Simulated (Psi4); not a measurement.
**DSD-PBEP86/6-31G(d) (density fitting for correlation, spherical functions) run of C2HClF2 (SMILES FC(F)=CCl)**

Aim: the energy change on altering one bond length of C2HClF2 at DSD-PBEP86/6-31G* (density fitting for correlation, spherical functions), from 2 runs. 

Program for the calculation: Psi4 1.11.

### Step 1. Starting point

C2HClF2 has 6 atoms, charge 0, and is taken as a singlet. SMILES: `FC(F)=CCl`. The shape is that of a PBE0-D4/def2-TZVP optimisation.

Bond lengths: F1–C2 1.312 Å, C2–F3 1.305 Å, C2–C4 1.321 Å, C4–Cl5 1.706 Å, C4–H6 1.079 Å. Angles: F1–C2–F3 111.1°, F1–C2–C4 123.1°, F3–C2–C4 125.8°, C2–C4–Cl5 122.3°, C2–C4–H6 120.1°, Cl5–C4–H6 117.5°.

### Step 2. The energy at DSD-PBEP86/6-31G(d) (density fitting for correlation, spherical functions)

File calc.inp:

```
memory 2200 MB

molecule {
  F      0.901010    -0.810380     1.342040
  C      0.267650    -0.562200     0.220370
  F      0.192510    -1.632620    -0.522730
  C     -0.218360     0.626770    -0.086550
  Cl    -1.039010     0.926430    -1.552100
  H     -0.103800     1.452000     0.598970
  symmetry c1
}

set {
  basis 6-31G*
  puream true
  e_convergence 1e-09
  d_convergence 1e-08
  scf_type pk
  dft_radial_points 99
  dft_spherical_points 590
  num_frozen_docc 9
}

result, w = energy("dsd-pbep86", return_wfn=True)
```

Run with:

```
$ psi4 -n 1 calc.inp calc.out
```

calc.out:

```text
Psi4 1.11 release

   => Loading Basis Set <=

    Name: 6-31G*
    Role: ORBITAL
    Keyword: BASIS

         ---------------------------------------------------------
                                   SCF
                              RKS Reference
                        1 Threads,   2098 MiB Core
         ---------------------------------------------------------

  ==> Geometry <==

    Molecular point group: c1
    Full point group: C1

    Geometry (in Angstrom), charge = 0, multiplicity = 1:

       Center              X                  Y                   Z               Mass
    ------------   -----------------  -----------------  -----------------  -----------------
         F            1.054837192987    -0.690156626247     1.714590572746    18.998403162730
         C            0.421477192987    -0.441976626247     0.592920572746    12.000000000000
         F            0.346337192987    -1.512396626247    -0.150179427254    18.998403162730
         C           -0.064532807013     0.746993373753     0.286000572746    12.000000000000
         CL          -0.885182807013     1.046653373753    -1.179549427254    34.968852682000
         H            0.050027192987     1.572223373753     0.971520572746     1.007825032230

  Running in c1 symmetry.

  Rotational constants: A =      0.36026  B =      0.07675  C =      0.06327 [cm^-1]
  Rotational constants: A =  10800.17402  B =   2300.96369  C =   1896.84353 [MHz]
  Nuclear repulsion =  213.574873883427927

  Charge       = 0
  Multiplicity = 1
  Electrons    = 48
  Nalpha       = 24
  Nbeta        = 24

  ==> Algorithm <==

  SCF Algorithm Type is PK.
  DIIS enabled.
  MOM disabled.
  Fractional occupation disabled.
  Guess Type is SAD.
  Energy threshold   = 1.00e-09
  Density threshold  = 1.00e-08
  Integral threshold = 1.00e-12

  ==> Primary Basis <==

  Basis Set: 6-31G*
    Blend: 6-31G*
    Number of shells: 34
    Number of basis functions: 76
    Number of Cartesian functions: 81
    Spherical Harmonics?: true
    Max angular momentum: 2

  ==> DFT Potential <==

   => LibXC <=

    Version 7.1.2

   => Composite Functional: DSD-PBEP86 <=

    DSD-PBEP86 SCS Double Hybrid XC Functional (not dispersion corrected)

    Deriv               =              1
    GGA                 =           TRUE
    Meta                =          FALSE

    Exchange Hybrid     =           TRUE
    MP2 Hybrid          =           TRUE

   => Exchange Functionals <=

    0.2800     XC_GGA_X_PBE

   => Exact (HF) Exchange <=

    0.7200               HF

   => Correlation Functionals <=

    0.4400     XC_GGA_C_P86

   => MP2 Correlation <=

    MP2 SCS Hybrid      =           TRUE
    MP2 OS Alpha        =       0.510000
    MP2 SS Alpha        =       0.360000

   => LibXC Density Thresholds  <==

    XC_GGA_C_P86:  1.00E-15
    XC_GGA_X_PBE:  1.00E-15

   => Molecular Quadrature <=

    Radial Scheme          =       TREUTLER
    Pruning Scheme         =           NONE
    Nuclear Scheme         =       TREUTLER

    Blocking Scheme        =         OCTREE
    BS radius alpha        =              1
    Pruning alpha          =              1
    Radial Points          =             99
    Spherical Points       =            590
    Total Points           =         328724
    Total Blocks           =           2457
    Max Points             =            256
    Max Functions          =             74
    Weights Tolerance      =       1.00E-15

  ==> Integral Setup <==

  Using in-core PK algorithm.
   Calculation information:
      Number of atoms:                   6
      Number of AO shells:              34
      Number of primitives:             91
      Number of atomic orbitals:        81
      Number of basis functions:        76

      Integral cutoff                 1.00e-12
      Number of threads:                 1

  Performing in-core PK
  Using 8564402 doubles for integral storage.
  We computed 157158 shell quartets total.
  Whereas there are 177310 unique shell quartets.

  ==> DiskJK: Disk-Based J/K Matrices <==

    J tasked:                  Yes
    K tasked:                  Yes
    wK tasked:                  No
    Memory [MiB]:              971
    Schwarz Cutoff:          1E-12

  Cached 100.0% of DFT collocation blocks in 0.588 [GiB].

  Minimum eigenvalue in the overlap matrix is 3.9742902947E-03.
  Reciprocal condition number of the overlap matrix is 9.2560543311E-04.
    Using symmetric orthogonalization.

  ==> Pre-Iterations <==

  SCF Guess: Superposition of Atomic Densities via on-the-fly atomic UHF (no occupation information).

   -------------------------
    Irrep   Nso     Nmo
   -------------------------
     A         76      76
   -------------------------
    Total      76      76
   -------------------------

  ==> Iterations <==

                        Total Energy        Delta E     RMS |[F,P]|

   @RKS iter SAD:  -735.11172297749908   -7.35112e+02   0.00000e+00
   @RKS iter   1:  -735.35512493133763   -2.43402e-01   4.71320e-03 ADIIS/DIIS
   @RKS iter   2:  -735.38673644911273   -3.16115e-02   3.32218e-03 ADIIS/DIIS
   @RKS iter   3:  -735.41082299876712   -2.40865e-02   4.53065e-04 ADIIS/DIIS
   @RKS iter   4:  -735.41148109910921   -6.58100e-04   9.32074e-05 DIIS
   @RKS iter   5:  -735.41152423144638   -4.31323e-05   2.63735e-05 DIIS
   @RKS iter   6:  -735.41152658538897   -2.35394e-06   1.32064e-05 DIIS
   @RKS iter   7:  -735.41152713721135   -5.51822e-07   2.06147e-06 DIIS
   @RKS iter   8:  -735.41152717455589   -3.73445e-08   5.59729e-07 DIIS
   @RKS iter   9:  -735.41152717591513   -1.35924e-09   2.10586e-07 DIIS
   @RKS iter  10:  -735.41152717609430   -1.79170e-10   4.95379e-08 DIIS
   @RKS iter  11:  -735.41152717610476   -1.04592e-11   1.42842e-08 DIIS
   @RKS iter  12:  -735.41152717610635   -1.59162e-12   5.90487e-09 DIIS
  Energy and wave function converged.

  ==> Post-Iterations <==

   Electrons on quadrature grid:
      Ntotal   =   47.9999999272 ; deviation = -7.283e-08

    Orbital Energies [Eh]
    ---------------------

    Doubly Occupied:

       1A   -103.686677     2A    -25.800082     3A    -25.798811
       4A    -11.069934     5A    -10.935535     6A    -10.200156
       7A     -7.766959     8A     -7.760781     9A     -7.760755
      10A     -1.584239    11A     -1.519174    12A     -1.089981
      13A     -0.952569    14A     -0.810912    15A     -0.746133
      16A     -0.699409    17A     -0.687927    18A     -0.619729
      19A     -0.606364    20A     -0.592052    21A     -0.551733
      22A     -0.478920    23A     -0.424996    24A     -0.338652

    Virtual:

      25A      0.112302    26A      0.135656    27A      0.197594
      28A      0.282995    29A      0.349687    30A      0.428499
      31A      0.484807    32A      0.554400    33A      0.558706
      34A      0.577688    35A      0.628503    36A      0.647775
      37A      0.680868    38A      0.745129    39A      0.749904
      40A      0.916885    41A      0.964415    42A      1.011797
      43A      1.020491    44A      1.032212    45A      1.044841
      46A      1.183127    47A      1.237264    48A      1.281319
      49A      1.338901    50A      1.347322    51A      1.430380
      52A      1.459959    53A      1.524319    54A      1.557952
      55A      1.560644    56A      1.593937    57A      1.844099
      58A      1.897540    59A      1.915572    60A      1.952118
      61A      1.958306    62A      2.002119    63A      2.148607
      64A      2.206848    65A      2.208645    66A      2.232157
      67A      2.244341    68A      2.363713    69A      2.422042
      70A      2.647063    71A      2.741336    72A      2.781320
      73A      2.989220    74A      3.233449    75A      3.320949
      76A      3.356965

    Final Occupation by Irrep:
              A
    DOCC [    24 ]
    NA   [    24 ]
    NB   [    24 ]

  @RKS Final Energy:  -735.41152717610635

   => Energetics <=

    Nuclear Repulsion Energy =            213.5748738834279266
    One-Electron Energy =               -1440.8002432079797472
    Two-Electron Energy =                 508.9671789390788490
    DFT Exchange-Correlation Energy =     -17.1533367906333893
    Empirical Dispersion Energy =           0.0000000000000000
    VV10 Nonlocal Energy =                  0.0000000000000000
    Total Energy =                       -735.4115271761063468

Computation Completed

Properties will be evaluated at   0.000000,   0.000000,   0.000000 [a0]

Properties computed using the SCF density matrix

 Multipole Moments:

 ------------------------------------------------------------------------------------
     Multipole            Electronic (a.u.)      Nuclear  (a.u.)        Total (a.u.)
 ------------------------------------------------------------------------------------

 L = 1.  Multiply by 2.5417464519 to convert [e a0] to [Debye]
 Dipole X            :          0.5751008           -0.4645792            0.1105216
 Dipole Y            :         -2.3458020            2.5935583            0.2477563
 Dipole Z            :         -0.1575836            0.5147756            0.3571919
 Magnitude           :                                                    0.4485357

 ------------------------------------------------------------------------------------

	total time  =         14 seconds =       0.23 minutes

   => Loading Basis Set <=

    Name: (6-31G* AUX)
    Role: RIFIT
    Keyword: DF_BASIS_MP2

	 --------------------------------------------------------
	                          DF-MP2
	      2nd-Order Density-Fitted Moller-Plesset Theory
	              RMP2 Wavefunction,   1 Threads

	 --------------------------------------------------------

   => Auxiliary Basis Set <=

  Basis Set: (6-31G* AUX)
    Blend: CC-PVDZ-RI
    Number of shells: 102
    Number of basis functions: 314
    Number of Cartesian functions: 369
    Spherical Harmonics?: true
    Max angular momentum: 3

	 --------------------------------------------------------
	                 NBF =    76, NAUX =   314
	 --------------------------------------------------------
	   CLASS    FOCC     OCC    AOCC    AVIR     VIR    FVIR
	   PAIRS       9      24      15      52      52       0
	 --------------------------------------------------------

	-----------------------------------------------------------
	 ==================> DF-MP2 Energies <====================
	-----------------------------------------------------------
	 Reference Energy          =    -735.4115271761063468 [Eh]
	 Singles Energy            =      -0.0000000000000000 [Eh]
	 Same-Spin Energy          =      -0.2198418424404024 [Eh]
	 Opposite-Spin Energy      =      -0.5773035254229359 [Eh]
	 Correlation Energy        =      -0.7971453678633383 [Eh]
	 Total Energy              =    -736.2086725439696693 [Eh]
	-----------------------------------------------------------
	 ================> DF-SCS-MP2 Energies <==================
	-----------------------------------------------------------
	 SCS Same-Spin Scale       =       0.3600000000000000 [-]
	 SCS Opposite-Spin Scale   =       0.5100000000000000 [-]
	 SCS Same-Spin Energy      =      -0.0791430632785449 [Eh]
	 SCS Opposite-Spin Energy  =      -0.2944247979656973 [Eh]
	 SCS Correlation Energy    =      -0.7660448446543239 [Eh]
	 SCS Total Energy          =    -736.1775720207606355 [Eh]
	-----------------------------------------------------------

    DSD-PBEP86 Energy Summary
    -------------------------
    DFT Reference Energy                  =  -735.4115271761063468
    Scaled MP2 Correlation                =    -0.3735678612442422
    @Final double-hybrid DFT total energy =  -735.7850950373506294

	total time  =          0 seconds =       0.00 minutes

    Psi4 run time: 0:00:14.88
```

It took 18 s on 1 thread of Intel Xeon at 2.50GHz (Skylake/Cascade Lake), shared host; peak memory 0.89 GiB.

[end of part 1 of 2]
